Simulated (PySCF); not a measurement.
A survey of 15N NMR shifts

No solvent, one conformer, one averaged value for each set of equivalent atoms, non-relativistic Hamiltonian. PBE0/pcSseg-1 with gauge-including orbitals; geometry from GFN2-xTB; PySCF 2.14.

Shieldings were converted by a linear fit to measured shifts: 15N (scatter 6.3 ppm rms vs CH3NO2, solution or neat liquid). Occasional misses reach two or three times the rms, and more in compound classes unlike the fitted ones.

Task: Give the 15N shifts of `C=C(C#N)C(=O)NC`, `CN([SiH3])[Si@@H](C)P`, `CC[SiH2]N[SiH2]P`.

Result: 
```tsv
compound	environment	δ (ppm)
[CH2:1]=[C:2]([C:3]#[N:4])[C:5](=[O:6])[NH:7][CH3:8]	N4: nitrile nitrogen	-93.5
[CH2:1]=[C:2]([C:3]#[N:4])[C:5](=[O:6])[NH:7][CH3:8]	N7: amide-type nitrogen	-281.6
CN([SiH3])[Si@@H](C)P	nitrogen bonded to C, 2 Si	-393.6
CC[SiH2]N[SiH2]P	nitrogen bonded to 2 Si, H	-387.2
```

Task: Match the shifts -65.1, -314.9, -381.4 ppm to `N#C[SiH2]O[SiH2]CC1CC1`, `C=C[Si@](N)(C#CC)[SiH2]O`, `NC(N)=O`.

Result: -65.1: N#C[SiH2]O[SiH2]CC1CC1 (nitrile nitrogen); -314.9: NC(N)=O (amide-type nitrogen); -381.4: C=C[Si@](N)(C#CC)[SiH2]O (nitrogen bonded to Si, 2 H).

Timing: 6 timed runs behind this (PBE0/pcSseg-1 NMR shielding; inputs of 8 to 20 atoms) needed 5.9 s to 1.8 min of wall time each (median 31 s), on one thread of various Arm Neoverse and Intel Xeon processors (where recorded). Some hosts were shared with other jobs.
